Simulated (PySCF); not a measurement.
**CH3O (hydroxymethyl radical) at UMP2/STO-3G**

Aim: the vertical ionisation energy of CH3O (hydroxymethyl radical) at UMP2/STO-3G, from 2 runs. The job is set up through a Python script.

The results are computed with PySCF 2.14.0.

### 1 The molecule

CH3O: 5 atoms, total charge 0, spin state doublet. SMILES: `[CH2]O`. Geometry: relaxed at PBE0-D4/def2-TZVP. This is one conformer, not always the lowest.

Bond lengths: C1–O2 1.357 Å, C1–H3 1.080 Å, C1–H4 1.084 Å, O2–H5 0.960 Å. Angles: C1–O2–H5 109.6°, O2–C1–H3 113.9°, O2–C1–H4 119.2°, H3–C1–H4 121.2°.

### 2 The energy at UMP2/STO-3G

File run.py:

```python
from pyscf import gto, mp

mol = gto.M(
    atom='''
C   -0.327200  -0.313600   0.020200
O    0.269400   0.900700   0.120200
H   -1.375200  -0.266500  -0.236200
H    0.274300  -1.179600  -0.230000
H    1.208500   0.785300   0.284400
''',
    basis='sto-3g',
    verbose=4,
    charge=0,
    max_memory=1860,
    spin=1,
)

mf = mol.UHF()
mf.conv_tol = 1e-10
mf.kernel()
if not mf.converged:
    mf = mf.newton().run(mf.mo_coeff, mf.mo_occ)

pt = mp.MP2(mf, frozen=2).run()
etot = pt.e_tot
print('Final energy', etot)
```

Launch:

```bash
OMP_NUM_THREADS=1 python run.py
```

What it wrote:

```text
PySCF version 2.14.0

[... 85 lines left out ...]
converged SCF energy = -112.912562560306  <S^2> = 0.75956128  2S+1 = 2.0095385
[... 1 line left out ...]
******** <class 'pyscf.mp.ump2.UMP2'> ********
nocc = (np.int64(7), np.int64(6)), nmo = (11, 11)
frozen orbitals 2
E(UMP2) = -112.986693657995  E_corr = -0.074131097689425
E(SCS-UMP2) = -112.993532794683  E_corr = -0.0809702343771768
E_corr(same-spin) = -0.00921586482707685
E_corr(oppo-spin) = -0.0649152328623482
Final energy -112.9866936579953
```

Run time: 0.72 s. Hardware: 1 thread of Arm Neoverse V1, shared host; peak memory 0.12 GiB.

### 3 The singlet cation at the same level

File job.py:

```python
from pyscf import gto, mp

molecule = gto.M(
    atom=[
    ('C', (-0.327200, -0.313600, 0.020200)),
    ('O', (0.269400, 0.900700, 0.120200)),
    ('H', (-1.375200, -0.266500, -0.236200)),
    ('H', (0.274300, -1.179600, -0.230000)),
    ('H', (1.208500, 0.785300, 0.284400)),
],
    basis='sto-3g',
    verbose=3,
    charge=1,
    max_memory=1860,
    spin=0,
)

mf = molecule.RHF()
mf.conv_tol = 1e-10
mf.kernel()
if not mf.converged:
    mf = mf.newton().run(mf.mo_coeff, mf.mo_occ)

pt = mp.MP2(mf, frozen=2).run()
energy = pt.e_tot
print('E(%s) = %.9f' % ('MP2', energy))
```

Launch:

```bash
OMP_NUM_THREADS=1 python job.py
```

What it wrote:

```text
converged SCF energy = -112.684953686886
E(RMP2) = -112.804630421407  E_corr = -0.119676734521693
E(SCS-RMP2) = -112.810774541718  E_corr = -0.125820854832336
E(MP2) = -112.804630421
```

Run time: 0.7 s. Hardware: 1 thread of Arm Neoverse V1, shared host; peak memory 0.12 GiB.

### 4 What came out

Level: UMP2/STO-3G, 2 core orbitals frozen.

```
                                                                quantity          value
                                              doublet CH3O: total energy  -112.98669 Eh
                      doublet CH3O: dipole moment (Hartree–Fock density)         1.41 D
doublet CH3O: HOMO energy (Hartree–Fock orbitals) (highest over α and β)       -7.24 eV
 doublet CH3O: LUMO energy (Hartree–Fock orbitals) (lowest over α and β)        9.36 eV
               doublet CH3O: correlation energy (2 core orbitals frozen)      -74.1 mEh
                         doublet CH3O: ⟨S²⟩ of the reference determinant          0.760
                                            singlet cation: total energy  -112.80463 Eh
                     singlet cation: HOMO energy (Hartree–Fock orbitals)      -22.23 eV
                     singlet cation: LUMO energy (Hartree–Fock orbitals)       -4.88 eV
                   singlet cation: HOMO–LUMO gap (Hartree–Fock orbitals)       17.35 eV
             singlet cation: correlation energy (2 core orbitals frozen)     -119.7 mEh
                      vertical ionisation energy (to the singlet cation)       4.954 eV
```

What this shows: The vertical ionisation energy comes to 4.95 eV (478 kJ/mol). Only the singlet of the ionised species was computed; a triplet could lie lower. In a minimal basis such a difference can be off by several eV, whatever the method.
